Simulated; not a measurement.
A nudged elastic band was laid between two geometries of C$_{2}$H$_{3}$NO (7 atoms, charge 0, multiplicity 1).

All numbers below come from RKS PBE-D4/def2-SVP.

```json
{
 "movable images": "5",
 "climbing image": "yes",
 "spring": "5.0 eV/Å²",
 "optimiser": "quadratic models (default)",
 "start path": "IDPP",
 "force threshold": "0.03 eV/Å",
 "iteration limit": "60",
 "end points": "relaxed"
}
```

Image 0:

```xyz
7
Properties=species:S:1:pos:R:3
N -0.614 0.924 -0.266
C 0.530 0.209 0.227
C 0.537 -1.126 0.207
O 0.475 -2.303 0.156
H -0.802 0.749 -1.260
H -1.471 0.731 0.265
H 1.408 0.747 0.625
```

Image 6:

```xyz
7
Properties=species:S:1:pos:R:3
N -0.619 0.923 -0.256
C 0.530 0.210 0.228
C 0.542 -1.126 0.196
O 0.481 -2.302 0.139
H -1.476 0.715 0.270
H -0.803 0.764 -1.253
H 1.406 0.748 0.629
```

(1) Which bonds break or form, and what moves?

(2) Give the energies along the band, and the barrier.

(3) What is the geometry of the highest image?

Answers

(1) No bond is made or broken. The height of N1 over the plane of its neighbours goes from 0.34 to -0.34 Å. The two ends are copies of one structure, up to a mirror image or an exchange of like atoms.

(2) It converged. The highest image is number 3 of 0 to 6, 28.6 kJ/mol above the ends, which have the same energy within 2 meV. A vibrational analysis at the climbing image gives 2 clearly imaginary modes (641i, 325i cm⁻¹): a point of higher order, so a lower path passes nearby.

| image | path coordinate (Å) | energy (kJ/mol) | height of N1 over the plane of its neighbours (Å) |
| --- | --- | --- | --- |
| 0 | 0.00 | 0.0 | 0.34 |
| 1 | 0.63 | 1.9 | 0.35 |
| 2 | 1.25 | 7.6 | 0.37 |
| 3 | 1.88 | 28.6 | 0.00 |
| 4 | 2.50 | 7.4 | -0.37 |
| 5 | 3.12 | 1.9 | -0.35 |
| 6 | 3.74 | 0.0 | -0.34 |

(3) 
```xyz
7
Properties=species:S:1:pos:R:3
N -0.875 0.657 -0.125
C 0.337 0.065 0.260
C 0.890 -1.068 -0.169
O 1.420 -2.074 -0.520
H -1.489 0.226 -0.806
H -1.156 1.533 0.295
H 0.933 0.594 1.021
```

Time of the run: 36 s on 1 CPU thread of a shared host.
